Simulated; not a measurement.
C₆H₈ (`CC=C=C=CC`), relaxed with RKS PBE0-D4/def2-TZVP from a GFN2-xTB geometry. The force threshold is 0.005 eV/Å; the program also tests the step.

Charge 0, multiplicity 1.

Start:

```xyz
14

C    -0.873    2.628   -0.546
C    -1.548    1.358   -0.136
C    -0.920    0.226    0.068
C    -0.317   -0.861    0.261
C     0.322   -1.989    0.459
C     1.800   -2.151    0.302
H    -1.283    2.980   -1.493
H    -1.050    3.404    0.199
H     0.198    2.481   -0.657
H    -2.623    1.408   -0.004
H    -0.229   -2.874    0.755
H     2.016   -2.902   -0.460
H     2.266   -1.212    0.014
H     2.241   -2.495    1.238
```

```tsv
step	energy (eV)	largest force (eV/Å)	largest move (Å)
1	-6344.6843	0.363	0.000
2	-6344.6919	0.164	0.016
3	-6344.6933	0.061	0.013
4	-6344.6935	0.012	0.016
5	-6344.6936	0.006	0.009
6	-6344.6936	0.006	0.009
7	-6344.6936	0.008	0.003
8	-6344.6936	0.001	0.002
```

End:

```xyz
14

C    -0.889    2.644   -0.546
C    -1.545    1.367   -0.138
C    -0.914    0.233    0.063
C    -0.304   -0.858    0.256
C     0.333   -1.989    0.456
C     1.806   -2.174    0.305
H    -1.299    3.004   -1.495
H    -1.073    3.429    0.195
H     0.188    2.519   -0.659
H    -2.625    1.387    0.001
H    -0.248   -2.861    0.753
H     2.026   -2.941   -0.445
H     2.294   -1.246    0.007
H     2.252   -2.515    1.246
```

Hardware: 2 threads of an AMD EPYC 7R13 on a shared host and a share of an NVIDIA H100 80 GB. Wall time 17 s, peak host memory 0.86 GiB.
